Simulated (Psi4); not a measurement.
# SiH4 (SMILES [SiH4]): CCSD(T)/def2-TZVP (sweep point 8)

What is the vertical ionisation energy of SiH4 at CCSD(T)/def2-TZVP (sweep point 8)? 

Program for the calculation: Psi4 1.11.

## Step 1: Starting point

SiH4: 5 atoms, total charge 0, spin state singlet. As SMILES, `[SiH4]`. Geometry: relaxed at PBE0-D4/def2-TZVP.

Bond lengths: Si1–H2 1.485 Å, Si1–H3 1.485 Å, Si1–H4 1.485 Å, Si1–H5 1.485 Å. Angles: H2–Si1–H3 109.5°, H2–Si1–H4 109.5°, H2–Si1–H5 109.5°, H3–Si1–H4 109.5°, H3–Si1–H5 109.5°, H4–Si1–H5 109.5°.

## Step 2: A single-point energy at CCSD(T)/def2-TZVP (sweep point 8)

Contents of h4si.in:

```
memory 1600 mb

molecule {
  0 1
  Si     0.00000000     0.00000000    -0.00018897
  H      1.82849900    -1.30088746     1.68355700
  H     -2.51522547     0.08484870     1.23966034
  H     -0.19861022    -1.39896425    -2.42376273
  H      0.88533669     2.61500301    -0.49926564
  units bohr
  symmetry c1
}

set {
  basis           def2-TZVP
  reference       rhf
  puream          true
  scf_type        pk
  num_frozen_docc 5
}

result, w = energy("ccsd(t)", return_wfn=True)
print_variables()
```

Launch:

```
psi4 -i h4si.in -o h4si.out -n 1
```

h4si.out:

```text
[...]
  Running in c1 symmetry.
[...]
  Nuclear repulsion =   21.270588284971325
[...]
  Multiplicity = 1
[...]
  Nalpha       = 9
  Nbeta        = 9
[...]
    Number of basis functions: 61
[...]
   @RHF iter   1:  -291.22879309659618   -4.81852e-01   2.97139e-03 DIIS/ADIIS
[...]
   @RHF iter   8:  -291.25779671605000   -8.35598e-12   2.61764e-09 DIIS
[...]
    Orbital Energies [Eh]
    ---------------------
    Doubly Occupied:
       1A    -68.772022     2A     -6.122755     3A     -4.228895
       4A     -4.228895     5A     -4.228894     6A     -0.728929
       7A     -0.486080     8A     -0.486056     9A     -0.486038
[...]
  @RHF Final Energy:  -291.25779671605000
   => Energetics <=
    Nuclear Repulsion Energy =             21.2705882849713248
    One-Electron Energy =                -445.5196405699610978
    Two-Electron Energy =                 132.9912555689397777
    Total Energy =                       -291.2577967160499952
[...]
 Multipole Moments:
 ------------------------------------------------------------------------------------
     Multipole            Electronic (a.u.)      Nuclear  (a.u.)        Total (a.u.)
 ------------------------------------------------------------------------------------
 L = 1.  Multiply by 2.5417464519 to convert [e a0] to [Debye]
 Dipole X            :         -0.0000015            0.0000000           -0.0000015
 Dipole Y            :         -0.0000090            0.0000000           -0.0000090
 Dipole Z            :         -0.0006553            0.0004094           -0.0002460
 Magnitude           :                                                    0.0002462
[...]
      * MP2 total energy                      = -291.388709109069566
[...]
      * CCSD total energy                     = -291.420181273707783
[...]
      * CCSD(T) total energy                  = -291.423638340813341
[...]
```

It took 6.6 s on 1 thread of Intel Xeon Platinum 8175M at 2.50GHz (Skylake/Cascade Lake), shared host; peak memory 0.34 GiB.

## Step 3: The doublet cation, same level

Contents of h4si.in:

```
memory 1600 mb

molecule geom {
  1 2
  Si     0.00000000     0.00000000    -0.00018897
  H      1.82849900    -1.30088746     1.68355700
  H     -2.51522547     0.08484870     1.23966034
  H     -0.19861022    -1.39896425    -2.42376273
  H      0.88533669     2.61500301    -0.49926564
  units bohr
  symmetry c1
}

set {
  basis           def2-TZVP
  reference       uhf
  puream          true
  scf_type        pk
  num_frozen_docc 5
  maxiter         150
}

e, wfn = energy("ccsd(t)", return_wfn=True)
```

Launch:

```
psi4 h4si.in h4si.out -n 1
```

h4si.out:

```text
[...]
  Running in c1 symmetry.
[...]
  Nuclear repulsion =   21.270588284971325
[...]
  Multiplicity = 2
[...]
  Nalpha       = 9
  Nbeta        = 8
[...]
    Number of basis functions: 61
[...]
   @UHF iter   1:  -290.75006483630392   -3.12348e-03   3.78516e-03 DIIS/ADIIS
[...]
   @UHF iter  20:  -290.81478545855765   -1.64846e-12   5.79339e-09 DIIS
[...]
   @S^2 Observed:                8.103103671E-01
[...]
    Orbital Energies [Eh]
    ---------------------
    Alpha Occupied:
       1A    -69.081580     2A     -6.432666     3A     -4.545387
       4A     -4.536036     5A     -4.535105     6A     -1.067764
       7A     -0.898123     8A     -0.791076     9A     -0.735793
    Alpha Virtual:
      10A     -0.098463    11A     -0.098336    12A     -0.087051
      13A     -0.058540    14A      0.035912    15A      0.056183
      16A      0.064211    17A      0.071262    18A      0.072907
      19A      0.156839    20A      0.195709    21A      0.205787
      22A      0.218425    23A      0.348431    24A      0.443851
      25A      0.477548    26A      0.490490    27A      0.782703
[...]
  @UHF Final Energy:  -290.81478545855765
   => Energetics <=
    Nuclear Repulsion Energy =             21.2705882849713248
    One-Electron Energy =                -440.0084835773869827
    Two-Electron Energy =                 127.9231098338579784
    Total Energy =                       -290.8147854585577079
  UHF NO Occupations:
  HONO-2 :    7  A 1.9997365
  HONO-1 :    8  A 1.9697878
[...]
 Multipole Moments:
 ------------------------------------------------------------------------------------
     Multipole            Electronic (a.u.)      Nuclear  (a.u.)        Total (a.u.)
 ------------------------------------------------------------------------------------
 L = 1.  Multiply by 2.5417464519 to convert [e a0] to [Debye]
 Dipole X            :         -0.1364363            0.0000000           -0.1364363
 Dipole Y            :         -0.2413520            0.0000000           -0.2413520
 Dipole Z            :          0.5797595            0.0004094            0.5801689
 Magnitude           :                                                    0.6430098
[...]
      * MP2 total energy                      = -290.920845363359831
[...]
      * CCSD total energy                     = -290.953410407038803
[...]
      * CCSD(T) total energy                     = -290.956863380113191
[...]
```

It took 14 s on 1 thread of Intel Xeon Platinum 8175M at 2.50GHz (Skylake/Cascade Lake), shared host; peak memory 0.35 GiB.

## Step 4: What came out

At CCSD(T)/def2-TZVP (sweep point 8), 5 core orbitals frozen:

```
                                                                  quantity          value
                                                singlet SiH4: total energy  -291.42364 Eh
                         singlet SiH4: HOMO energy (Hartree–Fock orbitals)      -13.23 eV
                         singlet SiH4: LUMO energy (Hartree–Fock orbitals)        3.90 eV
                       singlet SiH4: HOMO–LUMO gap (Hartree–Fock orbitals)       17.13 eV
                 singlet SiH4: correlation energy (5 core orbitals frozen)     -165.8 mEh
                                              singlet SiH4: (T) correction      -3.46 mEh
                                               singlet SiH4: T1 diagnostic          0.012
                                              doublet cation: total energy  -290.95686 Eh
doublet cation: HOMO energy (Hartree–Fock orbitals) (highest over α and β)      -19.49 eV
 doublet cation: LUMO energy (Hartree–Fock orbitals) (lowest over α and β)      -10.96 eV
               doublet cation: correlation energy (5 core orbitals frozen)     -142.1 mEh
                                            doublet cation: (T) correction      -3.45 mEh
                         doublet cation: ⟨S²⟩ of the reference determinant          0.810
                                             doublet cation: T1 diagnostic          0.033
                        vertical ionisation energy (to the doublet cation)      12.702 eV
```

In words: Removing an electron at fixed nuclei costs 12.70 eV (1226 kJ/mol). The triples (singlet SiH4) make up 2.1 % of the correlation energy. The triples (doublet cation) make up 2.4 % of the correlation energy.
